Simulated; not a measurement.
## A barrier at the coupled-cluster level

Start structure (CH$_{8}$OSi, closed shell), relaxed at PBE0-D4/def2-TZVP:

```
11
angstrom
Si -0.8856 1.0099 -1.3861
H 0.4402 1.4847 -1.8495
H -0.9550 -0.4732 -1.4270
H -1.1914 1.5089 -0.0243
H -1.9208 1.5361 -2.3197
H 1.7602 -0.6146 -0.0360
O 1.1788 -0.0850 0.5141
C 0.5330 -0.9339 1.4379
H -0.0889 -1.6888 0.9421
H 1.2454 -1.4388 2.1003
H -0.1157 -0.3053 2.0482
```

The step: CH₄O ([CH3][OH]) + SiH₄ → CH₆OSi ([CH3][O][SiH3]) + H₂; bonds formed: Si1–O7, H2–H6; bonds broken: Si1–H2, H6–O7. Computed with an electronic-structure code (basis: def2-TZVPP and def2-QZVPP); correlated methods freeze the cores. Extrapolation: Hartree–Fock as exp(−7.88 √X), correlation as X^−2.97. Energies below are by CCSD(T) at an estimated basis limit (MP2 extrapolated from triple and quadruple zeta, plus CCSD(T) − MP2 in triple zeta).

(1) What are the electronic barrier and the energy of the step, from the start structure to the end structure? (An estimate is asked for; the value comes from the calculation.)

T1 diagnostic: at most 0.013.

Results:

(1) By the calculation: Barrier 160.0 kJ/mol; step energy -59.9 kJ/mol (downhill); reverse barrier, their difference, 219.9 kJ/mol. Barrier and step energy count from the start structure, the reverse barrier from the end structure.

The saddle point: One imaginary mode of 1214i cm⁻¹.
```csv
pair,start (Å),saddle (Å),end (Å)
Si1–O7,3.01,1.85,1.64
H2–H6,3.07,1.16,0.75
Si1–H2,1.48,1.76,4.62
H6–O7,0.96,1.11,2.53
```

Zero-point energy (harmonic, PBE0-D4): ZPE is 221.2 kJ/mol at the start and 212.4 kJ/mol at the saddle, so the barrier goes from 160.0 to 151.2 kJ/mol.

Labels in which every atom is bracketed show which atoms are joined, not bond orders.

For scale, one of the runs: CCSD(T)/def2-TZVPP, 216 basis functions, launched by `dft run in.yaml --threads 4 --pin off --events-out ev --progress --plain --max-ram 9574MiB`. Time: 64 s of wall clock on 4 CPU threads of an Intel Xeon; the host was shared. Peak host memory: 3.2 GiB.
